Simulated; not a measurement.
Species: CHCl3, charge 0, singlet. CHCl3 (chloroform, SMILES ClC(Cl)Cl).
B3LYP-D3(BJ)/def2-TZVP minimum from the program:
```xyz
5

C     -0.0077     0.0005     0.4558
H     -0.0259     0.0016     1.5371
Cl     0.0149     1.6916    -0.0853
Cl     1.4596    -0.8576    -0.0583
Cl    -1.4702    -0.8343    -0.1077
```

Quantity: enthalpy of formation at 298 K (by atomisation, with harmonic B3LYP-D3(BJ) thermal terms and the atoms' measured values of the G2/97 table; no spin-orbit terms), in kJ/mol. UHF or UKS for unpaired electrons; spin-orbit terms are left out. CBS(X,Y): correlation extrapolated as X^-3, Hartree-Fock from the larger set (Q,5: extrapolated as (X+1)exp(-9√X)). A bracket is a step between two methods taken in the basis named. The functionals are non-relativistic, so their misses hold any scalar relativity. Double hybrids freeze cores in their MP2 part. 'core' is core correlation in cc-pwCVTZ (1s frozen past Ne), 'X2C' scalar relativity in cc-pVTZ-DK, both at CCSD(T). Where a partner has so few electrons that a lower coupled-cluster level is exact, that level stands in.

Measured: -24.7 kcal/mol, -103.5 kJ/mol (Active Thermochemical Tables 1.112 (ions: stationary electron), as tabulated in the package chemicals); atomic spin-orbit terms, which the calculations lack, would raise the computed values.

Problem. What does PBE/def2-TZVPD give here, and how do the other levels compare?

Solution. PBE gives -170.5 kJ/mol, 67.0 kJ/mol below it. Errors of the others: r2SCAN/def2-TZVPD -18.5; PBE0/def2-TZVPD -19.0; wB97M-V/def2-TZVPD -14.7; B2PLYP/def2-TZVPD 33.0; CCSD(T)/CBS(cc-pV(Q+d)Z,cc-pV(5+d)Z) + core + X2C -11.1; CCSD(T)/CBS(cc-pV(Q+d)Z,cc-pV(5+d)Z) + [CCSDT(Q) - CCSD(T)]/cc-pV(D+d)Z + core + X2C -12.8 kJ/mol. Nearer than PBE: r2SCAN/def2-TZVPD, PBE0/def2-TZVPD, wB97M-V/def2-TZVPD, B2PLYP/def2-TZVPD, CCSD(T)/CBS(cc-pV(Q+d)Z,cc-pV(5+d)Z) + core + X2C, CCSD(T)/CBS(cc-pV(Q+d)Z,cc-pV(5+d)Z) + [CCSDT(Q) - CCSD(T)]/cc-pV(D+d)Z + core + X2C. Most of the highest level's miss comes from the atomic spin-orbit terms left out, chiefly those of the three chlorine atoms. All the levels lack the same terms, which would shift their values alike and leave the differences between them unchanged.
